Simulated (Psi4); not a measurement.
# CH4BN (SMILES [BH3-][N+]#C) at 4 levels

Aim: a comparison of 4 runs (B3LYP/6-31G*, PBE0/def2-SVP, CAM-B3LYP/pcseg-2, MOHLYP/jun-cc-pVTZ) of CH4BN. 

The results are computed with Psi4 1.11.

1 further run of the same task is left out (set aside as unsound or not needed).

## (1) The system as given

The species is CH4BN (7 atoms), meant as a singlet with charge 0. SMILES: `[BH3-][N+]#C`. Geometry: relaxed at GFN2-xTB.

Bond lengths: B1–N2 1.446 Å, N2–C3 1.149 Å, B1–H4 1.191 Å, B1–H5 1.191 Å, B1–H6 1.191 Å, C3–H7 1.052 Å. Angles: B1–N2–C3 179.8°, N2–B1–H4 105.9°, N2–B1–H5 105.9°, N2–B1–H6 105.8°, N2–C3–H7 179.8°, H4–B1–H5 112.8°, H4–B1–H6 112.8°, H5–B1–H6 112.8°.

## (2) A single-point energy at B3LYP/6-31G(d) (Cartesian functions) (run 1)

File calc.dat:

```
memory 1600 mb

molecule {
  0 1
  B     -1.28363426     1.17040188    -0.51292836
  N      0.64836503    -0.59968569     0.26066882
  C      2.18869969    -2.00072864     0.87566129
  H     -3.02392085    -0.07819687    -1.20621219
  H     -0.37199259     2.39311137    -2.16919772
  H     -1.76080901     2.39418851     1.31547615
  H      3.60331088    -3.27909057     1.43653201
  units au
  symmetry c1
}

set basis 6-31G*
set puream false
set e_convergence 1e-09
set d_convergence 1e-08
set scf_type pk
set dft_radial_points 99
set dft_spherical_points 590

e_tot, wfn = energy('b3lyp', return_wfn=True)
```

Started as:

```
$ psi4 -n 1 calc.dat calc.out
```

calc.out:

```text
[...]
  Running in c1 symmetry.
[...]
  Nuclear repulsion =   59.851435529246331
[...]
  Multiplicity = 1
[...]
  Nalpha       = 11
  Nbeta        = 11
[...]
    Number of basis functions: 53
[...]
   @RKS iter   1:  -119.84860567103667   -3.28311e-01   1.17237e-02 ADIIS/DIIS
[...]
   @RKS iter  10:  -120.06541477586984   -2.10605e-11   5.62875e-09 DIIS
[...]
    Orbital Energies [Eh]
    ---------------------
    Doubly Occupied:
       1A    -14.435482     2A    -10.297300     3A     -6.678548
       4A     -0.996045     5A     -0.677734     6A     -0.610340
       7A     -0.441786     8A     -0.441760     9A     -0.389461
      10A     -0.282730    11A     -0.282689
[...]
  @RKS Final Energy:  -120.06541477586984
   => Energetics <=
    Nuclear Repulsion Energy =             59.8514355292463307
    One-Electron Energy =                -278.3740091289807879
    Two-Electron Energy =                 112.8973841141969245
    DFT Exchange-Correlation Energy =     -14.4402252903322932
    Empirical Dispersion Energy =           0.0000000000000000
    VV10 Nonlocal Energy =                  0.0000000000000000
    Total Energy =                       -120.0654147758698400
[...]
 Multipole Moments:
 ------------------------------------------------------------------------------------
     Multipole            Electronic (a.u.)      Nuclear  (a.u.)        Total (a.u.)
 ------------------------------------------------------------------------------------
 L = 1.  Multiply by 2.5417464519 to convert [e a0] to [Debye]
 Dipole X            :          2.3353288           -0.8313729            1.5039559
 Dipole Y            :         -2.1414521            0.7708137           -1.3706384
 Dipole Z            :          0.9347649           -0.3347067            0.6000581
 Magnitude           :                                                    2.1214624
[...]
```

It took 9 s on 1 thread of AMD EPYC 7B13 (Zen 3), shared host; peak memory 0.8 GiB.

## (3) The energy at PBE0/def2-SVP (run 2)

File ch4bn.inp:

```
memory 1.6 GB

molecule {
  0 1
  B     -0.679270     0.619350    -0.271430
  N      0.343100    -0.317340     0.137940
  C      1.158210    -1.058740     0.463380
  H     -1.600190    -0.041380    -0.638300
  H     -0.196850     1.266380    -1.147890
  H     -0.931780     1.266950     0.696120
  H      1.906790    -1.735220     0.760180
  symmetry c1
}

set {
  basis def2-SVP
  puream true
  e_convergence 1e-09
  d_convergence 1e-08
  scf_type pk
  dft_radial_points 99
  dft_spherical_points 590
}

E, wfn = energy('pbe0', return_wfn=True)
oeprop(wfn, 'QUADRUPOLE', 'DIPOLE', 'LOWDIN_CHARGES')
```

Started as:

```
$ psi4 ch4bn.inp ch4bn.out -n 1
```

ch4bn.out:

```text
[...]
  Running in c1 symmetry.
[...]
  Nuclear repulsion =   59.851435501977981
[...]
  Multiplicity = 1
[...]
  Nalpha       = 11
  Nbeta        = 11
[...]
    Number of basis functions: 62
[...]
   @RKS iter   1:  -119.60305612187909   -3.49076e-01   9.47683e-03 DIIS/ADIIS
[...]
   @RKS iter  11:  -119.81393999068175   -1.13687e-13   1.32171e-09 DIIS
[...]
    Orbital Energies [Eh]
    ---------------------
    Doubly Occupied:
       1A    -14.494994     2A    -10.343547     3A     -6.718734
       4A     -1.015272     5A     -0.692209     6A     -0.626930
       7A     -0.462489     8A     -0.462463     9A     -0.404009
      10A     -0.295782    11A     -0.295740
[...]
  @RKS Final Energy:  -119.81393999068175
   => Energetics <=
    Nuclear Repulsion Energy =             59.8514355019779813
    One-Electron Energy =                -278.1261663006717981
    Two-Electron Energy =                 111.8638154936913054
    DFT Exchange-Correlation Energy =     -13.4030246856792488
    Empirical Dispersion Energy =           0.0000000000000000
    VV10 Nonlocal Energy =                  0.0000000000000000
    Total Energy =                       -119.8139399906817459
[...]
 Multipole Moments:
 ------------------------------------------------------------------------------------
     Multipole            Electronic (a.u.)      Nuclear  (a.u.)        Total (a.u.)
 ------------------------------------------------------------------------------------
 L = 1.  Multiply by 2.5417464519 to convert [e a0] to [Debye]
 Dipole X            :          2.3268933           -0.8313729            1.4955205
 Dipole Y            :         -2.1337791            0.7708137           -1.3629654
 Dipole Z            :          0.9314403           -0.3347067            0.5967335
 Magnitude           :                                                    2.1095845
 L = 2.  Multiply by 1.3450342976 to convert [e a0^2] to [Debye ang]
 Quadrupole XX       :        -74.8855712           61.0457673          -13.8398039
 Quadrupole XY       :         48.0510707          -49.2890513           -1.2379806
[...]
```

Wall time 12 s (1 thread of AMD EPYC 7B13 (Zen 3), shared host); peak memory 0.88 GiB.

Run 3 isn't shown in full; the table further down has it.

## (4) The energy at MOHLYP/jun-cc-pVTZ (density fitting) (run 4)

File input.json:

```json
{
 "schema_name": "qcschema_input",
 "schema_version": 1,
 "molecule": {
  "schema_name": "qcschema_molecule",
  "schema_version": 2,
  "symbols": ["B", "N", "C", "H", "H", "H", "H"],
  "geometry": [-1.28363426, 1.17040188, -0.51292836, 0.64836503, -0.59968569, 0.26066882, 2.18869969, -2.00072864, 0.87566129, -3.02392085, -0.07819687, -1.20621219, -0.37199259, 2.39311137, -2.16919772, -1.76080901, 2.39418851, 1.31547615, 3.60331088, -3.27909057, 1.43653201],
  "molecular_charge": 0,
  "molecular_multiplicity": 1,
  "fix_symmetry": "c1"
 },
 "driver": "energy",
 "model": {
  "method": "mohlyp",
  "basis": "jun-cc-pVTZ"
 },
 "keywords": {
  "scf_type": "df"
 }
}
```

Started as:

```
$ psi4 --qcschema input.json -n 1 --memory 1600MB
```

stdout:

```text
[...]
  Running in c1 symmetry.
[...]
  Nuclear repulsion =   59.851435529246331
[...]
  Multiplicity = 1
[...]
  Nalpha       = 11
  Nbeta        = 11
[...]
    Number of basis functions: 173
[...]
   @DF-RKS iter   1:  -119.09103022518559   -1.89523e-01   5.11289e-03 ADIIS/DIIS
[...]
   @DF-RKS iter   9:  -119.51502583593381   -8.67286e-09   1.59421e-07 DIIS
[...]
    Orbital Energies [Eh]
    ---------------------
    Doubly Occupied:
       1A    -14.016925     2A     -9.931391     3A     -6.400771
       4A     -0.903869     5A     -0.606694     6A     -0.541014
       7A     -0.391272     8A     -0.391248     9A     -0.343078
      10A     -0.245945    11A     -0.245904
[...]
  @DF-RKS Final Energy:  -119.51502583593381
   => Energetics <=
    Nuclear Repulsion Energy =             59.8514355292463307
    One-Electron Energy =                -278.2544059971132810
    Two-Electron Energy =                 116.1087814589081688
    DFT Exchange-Correlation Energy =     -17.2208368269750238
    Empirical Dispersion Energy =           0.0000000000000000
    VV10 Nonlocal Energy =                  0.0000000000000000
    Total Energy =                       -119.5150258359338125
[...]
 Multipole Moments:
 ------------------------------------------------------------------------------------
     Multipole            Electronic (a.u.)      Nuclear  (a.u.)        Total (a.u.)
 ------------------------------------------------------------------------------------
 L = 1.  Multiply by 2.5417464519 to convert [e a0] to [Debye]
 Dipole X            :          2.2048859           -0.8313729            1.3735131
 Dipole Y            :         -2.0219426            0.7708137           -1.2511289
 Dipole Z            :          0.8826173           -0.3347067            0.5479106
 Magnitude           :                                                    1.9370255
[...]
```

The result, in JSON:

```text
{
 "driver": "energy",
 "model": {
  "method": "mohlyp",
  "basis": "jun-cc-pVTZ"
 },
 "success": true,
 "return_result": -119.51502583593381,
 "properties": {
  "calcinfo_nbasis": 173,
  "calcinfo_nmo": 173,
  "calcinfo_nalpha": 11,
  "calcinfo_nbeta": 11,
  "calcinfo_natom": 7,
  "nuclear_repulsion_energy": 59.85143552924633,
  "return_energy": -119.51502583593381,
  "scf_one_electron_energy": -278.2544059971133,
  "scf_two_electron_energy": 116.10878145890817,
  "scf_xc_energy": -17.220836826975024,
  "scf_dipole_moment": [1.3735130679554803, -1.251128893123893, 0.5479105509660014],
  "scf_total_energy": -119.51502583593381,
  "scf_iterations": 9
 }
}
```

Run time: 11 s. Hardware: 1 thread of AMD EPYC 7B13 (Zen 3), shared host; peak memory 0.99 GiB.

## (5) All runs side by side

```csv
run,level,Cartesian functions,task,energy (Eh),dipole moment (D),HOMO energy (eV),LUMO energy (eV),wall time
1,B3LYP/6-31G* (Cartesian functions),yes,energy,-120.065415,5.39,-7.69,-0.85,9 s
2,PBE0/def2-SVP,no,energy,-119.813940,5.36,-8.05,-0.87,12 s
3,CAM-B3LYP/pcseg-2,no,gradient,-120.038074,5.67,-9.47,-0.07,81 s
4,MOHLYP/jun-cc-pVTZ (density fitting),no,energy,-119.515026,4.92,-6.69,-1.88,11 s
```

## (6) Outcome

| quantity | value |
| --- | --- |
| run 4: total energy | -119.51503 Eh |
| run 4: dipole moment | 4.92 D |
| run 4: HOMO energy | -6.69 eV |
| run 4: LUMO energy | -1.88 eV |
| run 4: HOMO–LUMO gap | 4.81 eV |

The dipole moment (its size) runs from 4.92 D (MOHLYP/jun-cc-pVTZ) to 5.67 D (CAM-B3LYP/pcseg-2). The two ends differ in method and basis. The HOMO–LUMO gap runs from 4.81 eV (MOHLYP/jun-cc-pVTZ) to 9.40 eV (CAM-B3LYP/pcseg-2). Totals of different functionals can't be ranked against each other. All runs together took 1.9 min, the longest 81 s.
